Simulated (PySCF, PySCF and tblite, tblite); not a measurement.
# C3H5NS: a path driven as rotation about a bond, and NMR exchange

Aim: the barrier and rate of rotation about a bond in C3H5NS (`N/C=C\C=S`), and what it does to NMR lines.

Programs: PySCF 2.14.0 with density-fitted response routines of our own, and tblite 0.8.0. All values are computed, except where a source is named. Atoms count from 0 throughout.

## (1) The molecule as given

10 atoms, charge 0, multiplicity 1; geometry from: force field or distance geometry start.

Bonds of the start (Å): C1–C2 1.36, C1–H7 1.08, C2–C3 1.47, C2–H8 1.09, C3–H9 1.11, C3–S4 1.68, N0–C1 1.36, N0–H5 1.02, N0–H6 1.01.

## (2) GFN2-xTB relaxation, start minimum

The job: settings as JSON, then the geometry in Å.

```
{"job": {"xc": "GFN2-xTB", "basis": "xTB", "kind": "relax"}, "charge": 0, "multiplicity": 1}
N     -1.116700    -0.339900    -1.131200
C     -0.484100     0.702400    -0.519600
C      0.399200     0.676200     0.510700
C      0.918200    -0.501600     1.225800
S      0.850100    -2.126900     0.799700
H     -1.262100    -0.209000    -2.133600
H     -0.724700    -1.250100    -0.916000
H     -0.760700     1.665200    -0.928700
H      0.769600     1.623600     0.888400
H      1.420000    -0.235300     2.181900
```

On the command line:

```console
> OMP_NUM_THREADS=1 python ens_run.py task.json out
```

The driver reads the study from task.json and runs its stages one after another.

Log:

```text
step      E/eV     max force
  0    -410.40308    1.942
  1    -410.49567    0.901
  2    -410.54597    0.720
  3    -410.56870    0.524
  4    -410.59421    0.529
  5    -410.61693    0.716
  6    -410.64926    0.649
  7    -410.67156    0.400
  8    -410.68747    0.315
  9    -410.69917    0.280
 10    -410.70983    0.352
 11    -410.71636    0.276
 12    -410.72078    0.199
 13    -410.72373    0.182
 14    -410.72797    0.163
 15    -410.73046    0.133
 16    -410.73215    0.102
 17    -410.73329    0.081
 18    -410.73441    0.109
 19    -410.73541    0.089
 20    -410.73630    0.094
 21    -410.73703    0.086
 22    -410.73752    0.069
 23    -410.73782    0.056
 24    -410.73803    0.045
 25    -410.73824    0.048
 26    -410.73842    0.053
 27    -410.73856    0.050
 28    -410.73869    0.036
 29    -410.73881    0.042
 30    -410.73892    0.038
 31    -410.73898    0.024
 32    -410.73903    0.017
 33    -410.73907    0.019
 34    -410.73911    0.021
 35    -410.73913    0.014
 36    -410.73915    0.010
 37    -410.73915    0.011
 38    -410.73917    0.015
 39    -410.73919    0.014
 40    -410.73920    0.011
 41    -410.73921    0.009
 42    -410.73921    0.006
 43    -410.73922    0.005
 44    -410.73922    0.003
 45    -410.73922    0.002
```

The energy fell by 0.336 eV, and the atoms moved 0.17 Å (root mean square).

## (3) Relaxed scan, rotation

The job: settings as JSON, then the geometry in Å.

```
{"job": {"xc": "GFN2-xTB", "basis": "xTB", "coordinate": [["t", [2, 1, 0, 5], 0.25], ["t", [2, 1, 0, 6], 0.25], ["t", [7, 1, 0, 5], 0.25], ["t", [7, 1, 0, 6], 0.25]], "kind": "drive"}, "charge": 0, "multiplicity": 1}
N     -0.852836    -0.358633    -1.200705
C     -0.422143     0.721237    -0.558380
C      0.382660     0.691153     0.554835
C      0.868728    -0.462748     1.180407
S      0.602161    -2.037507     0.744415
H     -1.441787    -0.293697    -2.011187
H     -0.553032    -1.263906    -0.822406
H     -0.735688     1.681493    -0.951754
H      0.666131     1.639097     0.987537
H      1.494688    -0.311835     2.054711
```

Log:

```text
point  coordinate     E/eV
  0     14.200     -410.69482
  1     28.500     -410.56799
  2     43.200     -410.38180
  3     58.300     -410.17629
  4     74.000     -410.01002
  5     90.000     -409.94549
  6    106.000     -410.01002
  7    121.700     -410.17549
  8    136.800     -410.38064
  9    151.500     -410.56773
 10    165.800     -410.69454
 11    180.000     -410.73882
```

The highest point is number 5, 17.3 kcal/mol above the first.

## (4) Nudged elastic band, leg 1

Changed since step 3:

```diff
@@ -1,2 +1,2 @@
-{"job": {"xc": "GFN2-xTB", "basis": "xTB", "coordinate": [["t", [2, 1, 0, 5], 0.25], ["t", [2, 1, 0, 6], 0.25], ["t", [7, 1, 0, 5], 0.25], ["t", [7, 1, 0, 6], 0.25]], "kind": "drive"}, "charge": 0, "multiplicity": 1}
+{"job": {"xc": "GFN2-xTB", "basis": "xTB", "kind": "neb"}, "charge": 0, "multiplicity": 1}
 N     -0.852836    -0.358633    -1.200705
```

Log:

```text
image   E - E0 / eV
  0       0.0000
  1       0.1461
  2       0.5283
  3       0.7933
  4       0.5179
  5       0.1362
  6       0.0000
```

The highest point is number 3, 18.3 kcal/mol above the first.

## (5) Saddle search, leg 1

The job: settings as JSON, then the geometry in Å.

```
{"job": {"xc": "GFN2-xTB", "basis": "xTB", "kind": "saddle"}, "charge": 0, "multiplicity": 1}
N     -1.044373    -0.277201    -1.268002
C     -0.540946     0.780316    -0.495925
C      0.346429     0.708568     0.521105
C      0.950383    -0.477360     1.023083
S      0.689616    -2.009990     0.505056
H     -0.271212    -0.793436    -1.692297
H     -1.488895    -0.968459    -0.660474
H     -0.932720     1.752469    -0.780926
H      0.635922     1.629378     1.009669
H      1.655797    -0.344285     1.838710
```

Log:

```text
step      E/eV     max force
  0    -409.94593   0.0455
  1    -409.94611   0.0070
  2    -409.94611   0.0000
lowest wavenumbers (cm-1): -563.9 144.4 203.7 320.0 349.8 675.7
```

Point group Cs; 1 imaginary mode, 564i cm⁻¹, carried by H5, H6, H7. Steps downhill from it reached both ends.

## (6) Saddle search, other pyramid

The job: settings as JSON, then the geometry in Å.

```
{"job": {"xc": "GFN2-xTB", "basis": "xTB", "kind": "saddle"}, "charge": 0, "multiplicity": 1}
N     -1.049582    -0.277686    -1.264787
C     -0.539165     0.780046    -0.497962
C      0.347804     0.708061     0.520420
C      0.950022    -0.477468     1.024935
S      0.707932    -2.007894     0.492312
H     -2.069952    -0.281655    -1.212743
H     -0.859736    -0.110302    -2.254646
H     -0.925251     1.753270    -0.786356
H      0.637352     1.629163     1.008198
H      1.642955    -0.345455     1.851326
```

Log:

```text
step      E/eV     max force
  0    -409.71528   0.6115
  1    -409.76152   0.1205
  2    -409.76188   0.0185
  3    -409.76189   0.0022
lowest wavenumbers (cm-1): -577.4 73.6 167.1 340.3 361.6 642.8
```

Point group Cs; 1 imaginary mode, 577i cm⁻¹, carried by H6, H5, H7. Steps downhill from it reached both ends.

## (7) Shieldings, start: PBE0/pcSseg-1 in tetrahydrofuran

The job: settings as JSON, then the geometry in Å.

```
{"job": {"kind": "nmr", "xc": "PBE0", "basis": "pcSseg-1", "solvent": "tetrahydrofuran", "pop": false}, "charge": 0, "multiplicity": 1}
N     -0.852836    -0.358633    -1.200705
C     -0.422143     0.721237    -0.558380
C      0.382660     0.691153     0.554835
C      0.868728    -0.462748     1.180407
S      0.602161    -2.037507     0.744415
H     -1.441787    -0.293697    -2.011187
H     -0.553032    -1.263906    -0.822406
H     -0.735688     1.681493    -0.951754
H      0.666131     1.639097     0.987537
H      1.494688    -0.311835     2.054711
```

Log:

```text
coarse grid: 9048 points
cycle   1  E = -569.8223976515  dE =  7.020e-01  |g| = 3.010e-01  |ddm| = 2.988e+00
cycle   2  E = -569.8198238112  dE =  2.574e-03  |g| = 3.407e-01  |ddm| = 8.346e-01
cycle   3  E = -569.8511144959  dE = -3.129e-02  |g| = 6.668e-02  |ddm| = 4.288e-01
cycle   4  E = -569.8520363982  dE = -9.219e-04  |g| = 2.628e-02  |ddm| = 7.351e-02
cycle   5  E = -569.8521959889  dE = -1.596e-04  |g| = 7.549e-03  |ddm| = 2.977e-02
cycle   6  E = -569.8522100331  dE = -1.404e-05  |g| = 2.465e-03  |ddm| = 8.621e-03
cycle   7  E = -569.8522112344  dE = -1.201e-06  |g| = 8.416e-04  |ddm| = 2.553e-03
final grid: 83224 points
cycle   8  E = -569.8810169687  dE = -1.315e-05  |g| = 9.571e-03  |ddm| = 2.569e-02
cycle   9  E = -569.8809808145  dE =  3.615e-05  |g| = 1.495e-02  |ddm| = 2.448e-02
cycle  10  E = -569.8810415162  dE = -6.070e-05  |g| = 4.859e-04  |ddm| = 1.600e-02
cycle  11  E = -569.8810415823  dE = -6.615e-08  |g| = 1.770e-04  |ddm| = 8.430e-04
cycle  12  E = -569.8810415884  dE = -6.064e-09  |g| = 9.204e-05  |ddm| = 2.078e-04
cycle  13  E = -569.8810415905  dE = -2.101e-09  |g| = 2.789e-05  |ddm| = 1.073e-04
cycle  14  E = -569.8810415907  dE = -2.294e-10  |g| = 9.810e-06  |ddm| = 4.137e-05
converged SCF energy = -569.8810415907

GIAO shielding tensors (ppm)
atom      isotropic    diamagn.    paramagn.     s11        s22        s33       span
  0 N      133.845     322.868    -189.024    -16.979    207.663    210.850    227.830
  1 C       26.733     250.308    -223.575    -65.889      5.957    140.131    206.020
  2 C       71.336     254.777    -183.440    -42.994     89.680    167.323    210.317
  3 C      -29.835     254.156    -283.991   -170.732    -73.590    154.816    325.548
  4 S       51.623    1057.902   -1006.279   -562.285     -2.241    719.396   1281.682
  5 H       25.487      29.015      -3.528     21.301     22.927     32.233     10.932
  6 H       17.597      28.923     -11.326      7.169     12.953     32.669     25.500
  7 H       24.031      28.607      -4.576     21.038     24.144     26.911      5.873
  8 H       25.082      30.887      -5.806     23.448     24.862     26.936      3.488
  9 H       21.437      28.634      -7.197     18.349     18.561     27.401      9.052
```

It took 11 s on 1 thread of Arm Neoverse N1, shared host; peak memory 0.59 GiB.

Key values: HOMO -6.32 eV, LUMO -1.93 eV; dipole 6.06 D.

## (8) Shieldings, saddle of leg 1: PBE0/pcSseg-1 in tetrahydrofuran

The job: settings as JSON, then the geometry in Å.

```
{"job": {"kind": "nmr", "xc": "PBE0", "basis": "pcSseg-1", "solvent": "tetrahydrofuran", "pop": false}, "charge": 0, "multiplicity": 1}
N     -1.049582    -0.277686    -1.264787
C     -0.539165     0.780046    -0.497962
C      0.347804     0.708061     0.520420
C      0.950022    -0.477468     1.024935
S      0.707932    -2.007894     0.492312
H     -0.280926    -0.795344    -1.694995
H     -1.491141    -0.966694    -0.653091
H     -0.925251     1.753270    -0.786356
H      0.637352     1.629163     1.008198
H      1.642955    -0.345455     1.851326
```

Log:

```text
coarse grid: 9048 points
cycle   1  E = -569.7786160045  dE =  6.397e-01  |g| = 3.517e-01  |ddm| = 2.971e+00
cycle   2  E = -569.7653641140  dE =  1.325e-02  |g| = 4.403e-01  |ddm| = 8.169e-01
cycle   3  E = -569.8104268316  dE = -4.506e-02  |g| = 7.581e-02  |ddm| = 4.566e-01
cycle   4  E = -569.8116993564  dE = -1.273e-03  |g| = 3.366e-02  |ddm| = 1.021e-01
cycle   5  E = -569.8120014949  dE = -3.021e-04  |g| = 7.836e-03  |ddm| = 4.094e-02
cycle   6  E = -569.8120148103  dE = -1.332e-05  |g| = 2.703e-03  |ddm| = 9.167e-03
cycle   7  E = -569.8120162914  dE = -1.481e-06  |g| = 1.193e-03  |ddm| = 2.886e-03
final grid: 83224 points
cycle   8  E = -569.8404336959  dE = -1.314e-05  |g| = 8.956e-03  |ddm| = 2.430e-02
cycle   9  E = -569.8403973506  dE =  3.635e-05  |g| = 1.441e-02  |ddm| = 2.318e-02
cycle  10  E = -569.8404552152  dE = -5.786e-05  |g| = 1.031e-03  |ddm| = 1.534e-02
cycle  11  E = -569.8404554699  dE = -2.546e-07  |g| = 2.112e-04  |ddm| = 1.076e-03
cycle  12  E = -569.8404554776  dE = -7.724e-09  |g| = 1.100e-04  |ddm| = 2.521e-04
cycle  13  E = -569.8404554805  dE = -2.954e-09  |g| = 3.169e-05  |ddm| = 1.010e-04
cycle  14  E = -569.8404554808  dE = -2.817e-10  |g| = 7.204e-06  |ddm| = 4.296e-05
converged SCF energy = -569.8404554808

GIAO shielding tensors (ppm)
atom      isotropic    diamagn.    paramagn.     s11        s22        s33       span
  0 N      201.990     321.250    -119.261    142.157    194.083    269.730    127.573
  1 C       16.401     248.819    -232.417    -70.931     -2.104    122.239    193.171
  2 C       49.700     257.039    -207.338    -68.267     60.445    156.923    225.189
  3 C      -65.539     255.152    -320.691   -214.289   -135.802    153.473    367.762
  4 S     -535.534    1057.651   -1593.185  -2062.599   -293.733    749.729   2812.328
  5 H       29.336      31.663      -2.327     25.145     25.919     36.944     11.799
  6 H       29.336      31.664      -2.328     25.144     25.920     36.945     11.801
  7 H       23.857      28.796      -4.939     19.588     23.930     28.054      8.466
  8 H       23.843      31.122      -7.278     21.310     23.410     26.810      5.500
  9 H       20.137      28.650      -8.513     16.042     18.616     25.753      9.711
```

It took 11 s on 1 thread of Arm Neoverse N1, shared host; peak memory 0.6 GiB.

This run: HOMO -6.25 eV, LUMO -2.79 eV; dipole 2.81 D.

## (9) Single-point energy: PBE0/pcSseg-1 in tetrahydrofuran

The job: settings as JSON, then the geometry in Å.

```
{"job": {"kind": "sp", "xc": "PBE0", "basis": "pcSseg-1", "solvent": "tetrahydrofuran", "pop": false}, "charge": 0, "multiplicity": 1}
N     -1.029801    -0.268849    -1.240324
C     -0.552347     0.828853    -0.505271
C      0.330800     0.717014     0.502118
C      0.924283    -0.487216     0.993451
S      0.677458    -2.004899     0.457238
H     -2.040088    -0.345305    -1.163991
H     -0.805949    -0.170600    -2.226523
H     -0.914397     1.830047    -0.761174
H      0.634672     1.626578     1.004617
H      1.617750    -0.355541     1.820557
```

Log:

```text
coarse grid: 9048 points
cycle   1  E = -569.7650413143  dE =  6.488e-01  |g| = 3.782e-01  |ddm| = 3.003e+00
cycle   2  E = -569.7482562757  dE =  1.679e-02  |g| = 4.800e-01  |ddm| = 1.003e+00
cycle   3  E = -569.8027615650  dE = -5.451e-02  |g| = 8.019e-02  |ddm| = 5.506e-01
cycle   4  E = -569.8041459973  dE = -1.384e-03  |g| = 3.659e-02  |ddm| = 1.081e-01
cycle   5  E = -569.8044990395  dE = -3.530e-04  |g| = 8.892e-03  |ddm| = 4.480e-02
cycle   6  E = -569.8045161144  dE = -1.707e-05  |g| = 3.005e-03  |ddm| = 9.672e-03
cycle   7  E = -569.8045179965  dE = -1.882e-06  |g| = 1.377e-03  |ddm| = 3.336e-03
final grid: 83224 points
cycle   8  E = -569.8333197514  dE = -9.307e-06  |g| = 9.780e-03  |ddm| = 2.413e-02
cycle   9  E = -569.8332777530  dE =  4.200e-05  |g| = 1.571e-02  |ddm| = 2.490e-02
cycle  10  E = -569.8333449267  dE = -6.717e-05  |g| = 1.251e-03  |ddm| = 1.647e-02
cycle  11  E = -569.8333453021  dE = -3.753e-07  |g| = 2.305e-04  |ddm| = 1.263e-03
cycle  12  E = -569.8333453113  dE = -9.270e-09  |g| = 1.236e-04  |ddm| = 2.669e-04
cycle  13  E = -569.8333453149  dE = -3.607e-09  |g| = 3.009e-05  |ddm| = 1.031e-04
cycle  14  E = -569.8333453152  dE = -2.445e-10  |g| = 6.791e-06  |ddm| = 4.311e-05
converged SCF energy = -569.8333453152
```

It took 5.9 s on 1 thread of Arm Neoverse N1, shared host; peak memory 0.56 GiB.

Key values: HOMO -5.70 eV, LUMO -2.61 eV; dipole 5.12 D.

## (10) Kinetics and line shapes

The job: settings as JSON, then the geometry in Å.

```
{"job": {"smiles": "NC=CC=S", "charge": 0, "mult": 1, "motion": "rotation", "what": "enamine", "atoms": [1, 0], "drives": [{"terms": [["t", [2, 1, 0, 5], 0.25], ["t", [2, 1, 0, 6], 0.25], ["t", [7, 1, 0, 5], 0.25], ["t", [7, 1, 0, 6], 0.25]], "by": 180, "n": 12}], "flip": [1, 0], "study": "path", "level": {"kind": "nmr", "xc": "PBE0", "basis": "pcSseg-1", "solvent": "tetrahydrofuran"}, "fields": [300, 400, 500], "first": 4, "seed": 965, "kind": "path"}, "charge": 0, "multiplicity": 1}
N     -0.852836    -0.358633    -1.200705
C     -0.422143     0.721237    -0.558380
C      0.382660     0.691153     0.554835
C      0.868728    -0.462748     1.180407
S      0.602161    -2.037507     0.744415
H     -1.441787    -0.293697    -2.011187
H     -0.553032    -1.263906    -0.822406
H     -0.735688     1.681493    -0.951754
H      0.666131     1.639097     0.987537
H      1.494688    -0.311835     2.054711
```

Log:

```text
stationary points (kcal/mol above the start)
  n  kind          group   xTB      DFT    lowest mode
  0  minimum      Cs       0.00     0.00     197.7
  1  saddle       Cs      18.29    25.36    -563.9
  2  saddle       Cs      22.54    30.04    -577.4
  3  minimum      Cs       0.00     0.00     198.0

GFN2-xTB energies: T/K, barrier G, reaction G (kcal/mol), k forward, k back (1/s)
 150.00    17.69    -0.00   1.07e-13   1.06e-13
 200.00    17.67    -0.00   4.14e-07   4.13e-07
 250.00    17.66    -0.00    0.00381     0.0038
 298.15    17.67     0.00       1.39        1.4
 350.00    17.69     0.00        131        131
 400.00    17.73     0.00   3.45e+03   3.46e+03
 500.00    17.84     0.00   3.38e+05   3.38e+05

PBE0/pcSseg-1 + D3(BJ), IEF-PCM tetrahydrofuran energies: T/K, barrier G, reaction G (kcal/mol), k forward, k back (1/s)
 150.00    24.76    -0.00   5.28e-24   5.25e-24
 200.00    24.74    -0.00   7.72e-15    7.7e-15
 250.00    24.73    -0.00   2.49e-09   2.49e-09
 298.15    24.74    -0.00    9.1e-06    9.1e-06
 350.00    24.77     0.00    0.00502    0.00502
 400.00    24.80     0.00       0.47       0.47
 500.00    24.92     0.00        271        272
```

Barriers by level (kcal/mol; entropies in cal/(mol K)). Zero-point and thermal terms come from xTB in every row. ΔG‡ leaves symmetry out; the rate counts equivalent paths (a factor of 2) and all 2 saddles; effective ΔG‡, where given, is the barrier that would give that rate by Eyring's equation alone:

```
                                          level    ΔE‡  with zero-point    ΔH‡   ΔS‡  ΔG‡ (298 K)  ΔE of reaction  k at 298 K (1/s)  effective ΔG‡
                                       GFN2-xTB  18.29            17.74  17.61  -0.2        17.67            0.00               1.4          17.26
PBE0/pcSseg-1 + D3(BJ), IEF-PCM tetrahydrofuran  25.36            24.82  24.69  -0.2        24.74            0.00           9.1e-06          24.33
```

Sites that the driver pairs across this motion, and where their lines would merge (no couplings; faster rotations, inversion at nitrogen or exchange between molecules can average them sooner):

```
nucleus  sites: shielding (ppm)  proton frequency (MHz)  spread (Hz)  coalescence (K)  lines at 298 K
     ¹H    H5: 25.49; H6: 17.60                     300         2367              566               2
     ¹H    H5: 25.49; H6: 17.60                     400         3156              573               2
     ¹H    H5: 25.49; H6: 17.60                     500         3945              579               2
```

## (11) Shieldings, start: PBE0/pcSseg-1 in tetrahydrofuran

The job: settings as JSON, then the geometry in Å.

```
{"job": {"kind": "nmr", "xc": "PBE0", "basis": "pcSseg-1", "solvent": "tetrahydrofuran", "scf": {"conv": 1e-07}, "pop": false}, "charge": 0, "multiplicity": 1}
N     -0.852836    -0.358633    -1.200705
C     -0.422143     0.721237    -0.558380
C      0.382660     0.691153     0.554835
C      0.868728    -0.462748     1.180407
S      0.602161    -2.037507     0.744415
H     -1.441787    -0.293697    -2.011187
H     -0.553032    -1.263906    -0.822406
H     -0.735688     1.681493    -0.951754
H      0.666131     1.639097     0.987537
H      1.494688    -0.311835     2.054711
```

Log:

```text
final grid: 83224 points
cycle   1  E = -569.8509829818  dE =  7.033e-01  |g| = 3.007e-01  |ddm| = 2.986e+00
cycle   2  E = -569.8473736405  dE =  3.609e-03  |g| = 3.455e-01  |ddm| = 8.469e-01
cycle   3  E = -569.8799020592  dE = -3.253e-02  |g| = 6.778e-02  |ddm| = 4.400e-01
cycle   4  E = -569.8808669966  dE = -9.649e-04  |g| = 2.627e-02  |ddm| = 7.490e-02
cycle   5  E = -569.8810264453  dE = -1.594e-04  |g| = 7.467e-03  |ddm| = 2.970e-02
cycle   6  E = -569.8810401852  dE = -1.374e-05  |g| = 2.467e-03  |ddm| = 8.533e-03
cycle   7  E = -569.8810413939  dE = -1.209e-06  |g| = 8.498e-04  |ddm| = 2.584e-03
cycle   8  E = -569.8810415778  dE = -1.839e-07  |g| = 2.116e-04  |ddm| = 9.929e-04
cycle   9  E = -569.8810415895  dE = -1.168e-08  |g| = 6.565e-05  |ddm| = 2.874e-04
converged SCF energy = -569.8810415895

GIAO shielding tensors (ppm)
atom      isotropic    diamagn.    paramagn.     s11        s22        s33       span
  0 N      133.838     322.869    -189.031    -16.994    207.664    210.844    227.838
  1 C       26.733     250.308    -223.575    -65.887      5.957    140.130    206.017
  2 C       71.331     254.777    -183.446    -43.001     89.677    167.318    210.319
  3 C      -29.837     254.156    -283.993   -170.734    -73.588    154.810    325.544
  4 S       51.602    1057.901   -1006.299   -562.352     -2.225    719.384   1281.736
  5 H       25.487      29.015      -3.528     21.301     22.927     32.233     10.932
  6 H       17.596      28.923     -11.327      7.167     12.952     32.668     25.501
  7 H       24.031      28.607      -4.576     21.037     24.144     26.911      5.874
  8 H       25.082      30.887      -5.806     23.448     24.862     26.936      3.488
  9 H       21.437      28.634      -7.196     18.349     18.561     27.401      9.052
```

It took 11 s on 1 thread of Arm Neoverse N1, shared host; peak memory 0.6 GiB.

Key values: HOMO -6.32 eV, LUMO -1.93 eV; dipole 6.06 D.

(Part 1 of 2 ends here.)
